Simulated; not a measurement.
The input, for the program:

```yaml
crystal:
  periodic: [false, false, false]
  atoms:
    - {symbol: B, position_ang: [0.000000, 0.000000, 0.711851]}
    - {symbol: Al, position_ang: [0.000000, 0.000000, -1.196962]}
    - {symbol: H, position_ang: [0.000000, 0.000000, 3.252851]}
    - {symbol: H, position_ang: [0.000000, 0.000000, -2.767740]}
basis:
  gaussian: {orbitals: 6-31G}
magnetization: {spin_polarized: true, initial_magnetization: 2}
hamiltonian: {xc: hf}
output: {forces: true, orbitals: {seedname: orbitals}}
```

```sh
$ dft run in.yaml --threads 1 --pin off --events-out ev --progress --plain --max-ram 2393MiB
```

Output:

```
328 factors; integrals over basis functions are off by at most 1.2e-4 eV
mean field evaluation 1: about -7273.9022 eV, gradient 1.0e1 eV
mean field evaluation 2: about -7273.9294 eV, gradient 1.0e1 eV
mean field evaluation 4: about -7276.2477 eV, gradient 2.9e0 eV
mean field evaluation 8: about -7276.7214 eV, gradient 4.3e-1 eV
mean field evaluation 16: about -7276.7363 eV, gradient 2.0e-5 eV
mean field evaluation 32: about -7277.7433 eV, gradient 1.2e-1 eV
mean field evaluation 64: about -7277.7007 eV, gradient 4.8e-1 eV
mean field evaluation 96: about -7276.7306 eV, gradient 3.2e-1 eV
mean field evaluation 128: about -7277.5297 eV, gradient 3.8e-1 eV
mean field evaluation 160: about -7276.7334 eV, gradient 2.2e0 eV
mean field evaluation 192: about -7276.7313 eV, gradient 2.4e-1 eV
mean field evaluation 224: about -7275.7611 eV, gradient 3.6e0 eV
mean field -7278.86512368 eV, -267.4933595031 hartree, gradient 1.4e-6 eV, S^2 2.894977; 6 other end points of the search recorded, 0 dependent functions left out
the calculation of the forces begins
reference -7278.86512368 eV, -267.4933595031 hartree; 11, 9 occupied and 15, 17 virtual orbitals, 328 factors
Total energy: -7278.86512368 eV, -267.4933595031 hartree
Atom 0 at     0.000000     0.000000     0.711851 Å, force     0.000000    -0.000000     0.933662 eV/Å
Atom 1 at     0.000000     0.000000    -1.196962 Å, force    -0.000000     0.000000    -0.423250 eV/Å
Atom 2 at     0.000000     0.000000     3.252851 Å, force     0.000000     0.000000    -0.402547 eV/Å
Atom 3 at     0.000000     0.000000    -2.767740 Å, force     0.000000    -0.000000    -0.107865 eV/Å
Dipole moment:    -0.000000     0.000000    -0.505037 e Å
```

Forces (eV/Å):
```
B    0.000  0.000  0.934
Al   0.000  0.000 -0.423
H    0.000  0.000 -0.403
H    0.000  0.000 -0.108
```

Ran on 1 thread of Arm Neoverse V2, shared host: 0.57 s wall, 0.17 GiB peak host memory.
